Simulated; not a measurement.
Species: C$_{3}$H$_{8}$FSi, charge 0, multiplicity 2. It need not be the lowest isomer of its formula. 
Coordinates optimised at B3LYP-D3(BJ)/def2-TZVP:
SMILES: [CH2][Si](C)(C)F
```xyz
13

C      1.7485    -0.0288    -0.6706
Si     0.0430     0.0055     0.0161
C     -0.8085    -1.6453    -0.1659
C     -0.9803     1.3691    -0.7435
F      0.1777     0.3161     1.5970
H      1.9545    -0.2180    -1.7191
H      2.6311     0.1379    -0.0631
H     -0.8987    -1.9172    -1.2204
H     -0.2493    -2.4354     0.3379
H     -1.8137    -1.6116     0.2605
H     -0.5218     2.3454    -0.5781
H     -1.0776     1.2216    -1.8219
H     -1.9845     1.3849    -0.3137
```
Charge 0, spin multiplicity 2.


Quantity: enthalpy of formation at 298 K (from the atomisation energy, B3LYP-D3(BJ)/def2-TZVP harmonic zero-point and thermal terms from the program, and the atoms' enthalpies of formation in the G2/97 table, which holds older values for B and Si; no spin-orbit terms, and no core term in the frozen-core levels), in kJ/mol. Cores are frozen in the correlated levels unless marked. UHF or UKS for open shells. No spin-orbit coupling. Non-relativistic. The coupled-cluster limit lacks core correlation, which all-electron functionals hold. Basis-set limits of correlation are two-point, X^-3; Hartree-Fock from the larger set.

```
level                                        program  enthalpy of formation at 298 K (kJ/mol)  minus last row
------------------------------------  --------------  ---------------------------------------  --------------
HF/STO-3G                                    unnamed                                      6.2           372.1
PBE/def2-TZVPD                               unnamed                                   -387.9           -22.0
BLYP-D4/def2-TZVPD                   unnamed + dftd4                                   -323.8            42.1
revPBE-D4/def2-TZVPD                 unnamed + dftd4                                   -311.5            54.4
B3LYP-D3(BJ)/def2-TZVPD              unnamed + dftd3                                   -360.8             5.1
B3LYP/def2-TZVPD                             unnamed                                   -316.2            49.7
PBE0/def2-SVP                                unnamed                                   -346.1            19.8
PBE0/def2-TZVPD                              unnamed                                   -344.0            21.9
CAM-B3LYP-D3(BJ)/def2-TZVPD          unnamed + dftd3                                   -381.6           -15.7
RPA@PBE/cc-pV(T+d)Z                          unnamed                                    -24.5           341.4
MP2/cc-pV(D+d)Z                              unnamed                                    -23.3           342.6
SCS-MP2/cc-pV(D+d)Z                          unnamed                                      3.3           369.2
CCSD/STO-3G                                  unnamed                                   -456.0           -90.1
CCSD/cc-pV(T+d)Z                             unnamed                                   -193.9           172.0
CCSD(T)/CBS(cc-pV(T+d)Z,cc-pV(Q+d)Z)         unnamed                                   -365.9             0.0
```
